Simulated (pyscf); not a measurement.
Four-centre exchange: `[CH3][B]([CH3])[CH3]` + `[OH2]` → `[CH4]` + `[CH3][B]([CH3])[OH]`

Gas phase, singlet surface, charge 0. Bonds broken: C1–B2, O14–H15. Bonds formed: C1–H15, B2–O14. Optimised with ωB97X-D3(BJ)/def2-SVP in PySCF.

Transition state (Å):

```xyz
16

C      0.9428     0.8814    -0.6236
B     -0.5775     0.3190     0.1984
C     -1.8255     0.6440    -0.7479
C     -0.5617     0.8194     1.7106
H      1.9080     0.8037    -0.0974
H      1.0881     0.7141    -1.7041
H      0.6060     1.9212    -0.5106
H     -1.7020     0.2820    -1.7844
H     -2.0187     1.7282    -0.8034
H     -2.7390     0.1781    -0.3374
H     -1.4040     0.3601     2.2562
H      0.3639     0.5390     2.2399
H     -0.6787     1.9136     1.7868
O     -0.2100    -1.2481     0.1591
H      0.5469    -0.4139    -0.3431
H     -0.7108    -1.6733    -0.5483
```

One imaginary mode, 1386i cm⁻¹; descent along it reached the two sides named, in the forms told below.

```json
[
 {"bond": "C1–B2", "change": "breaks", "reactant side (Å)": "1.613", "saddle": "1.817", "product side": "3.5"},
 {"bond": "O14–H15", "change": "breaks", "reactant side (Å)": "0.968", "saddle": "1.233", "product side": "2.7"},
 {"bond": "C1–H15", "change": "forms", "reactant side (Å)": "2.8", "saddle": "1.383", "product side": "1.099"},
 {"bond": "B2–O14", "change": "forms", "reactant side (Å)": "1.849", "saddle": "1.610", "product side": "1.369"}
]
```

Electronic energies relative to the separated reactants (kcal/mol):

```
level                   barrier  reaction energy  reverse barrier
----------------------  -------  ---------------  ---------------
ωB97X-D3(BJ)/def2-TZVP     20.5            -35.0             55.5
PBE/def2-TZVP              15.2            -35.6             50.9
r²SCAN/def2-TZVP           16.3            -36.3             52.6
B3LYP-D3(BJ)/def2-TZVP     21.4            -36.3             57.7
PBE0-D3(BJ)/def2-TZVP      16.6            -34.8             51.4
M06-2X/def2-TZVP           18.5            -36.6             55.1
ωB97M-D3(BJ)/def2-TZVP     19.7            -35.5             55.2
HF/def2-TZVP               42.0            -37.6             79.6
```

With ωB97M-D3(BJ)/def2-TZVP energies and thermal terms (ideal gas, 1 atm, RRHO with modes under 100 cm⁻¹ raised to 100, one conformer, R ln 2 for rigid chiral ones), in kcal/mol:

| T (K) | ΔH‡ | ΔG‡ | ΔH | ΔG |
|---|---|---|---|---|
| 298 | 19.1 | 31.9 | -34.4 | -33.0 |
| 600 | 19.0 | 44.9 | -35.0 | -31.2 |
| 900 | 19.5 | 57.7 | -35.4 | -29.3 |
| 1200 | 20.2 | 70.4 | -35.5 | -27.2 |

On the reactant side the descent ends in a complex, 5.2 kcal/mol under the separated species and 25.6 kcal/mol under the saddle at ωB97X-D3(BJ)/def2-TZVP. This is the saddle that the search found; another between the same sides may lie lower.
